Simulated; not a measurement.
A run for the program: R-CCSD(T)/def2-SVPD on CH4S (SMILES CS).

Input:
```yaml
crystal:
  periodic: [false, false, false]
  atoms:
    - {symbol: C, position_ang: [1.05853037, -0.29819707, 3.99155295]}
    - {symbol: S, position_ang: [-0.75247215, -0.22581852, 3.80855658]}
    - {symbol: H, position_ang: [1.52854945, -0.69742284, 3.09514178]}
    - {symbol: H, position_ang: [1.38948432, 0.72918263, 4.13301644]}
    - {symbol: H, position_ang: [1.34382132, -0.88383347, 4.86276300]}
    - {symbol: H, position_ang: [-0.95362361, -1.54036880, 3.62257219]}
basis:
  gaussian:
    orbitals: def2-SVPD
magnetization: {spin_polarized: false}
correlation: {method: ccsd_t, electrons: outside_noble_gas}
scf: {lower_state_search: off}
```

The head of its log:

```
Functional definition: HF
[...]
these checks for a lower state are left out or cut short: stability, starts, cluster_reference, orbital_swaps, neighbouring_geometries, increment
integrals: 0.06 GiB planned
765 factors; integrals over basis functions are off by at most 1.2e-3 eV
mean field: 0.13 GiB planned
mean field evaluation 1: about -11906.1371 eV, gradient 1.6e1 eV
mean field evaluation 2: about -11906.1387 eV, gradient 1.6e1 eV
mean field evaluation 4: about -11907.0161 eV, gradient 1.8e0 eV
mean field evaluation 8: about -11907.0300 eV, gradient 6.6e-5 eV
mean field -11907.02996575 eV, -437.5752803664 hartree, gradient 2.0e-6 eV, S^2 0.000000; 0 other end points of the search recorded, 0 dependent functions left out
6 core orbitals not correlated
reference -11907.02996575 eV, -437.5752803664 hartree; 7, 7 occupied and 66, 66 virtual orbitals, 765 factors
```

Question: Give the final energy of this run.

Answer: -437.9215 hartree (reference determinant -437.5753, T1 diagnostic 0.009).
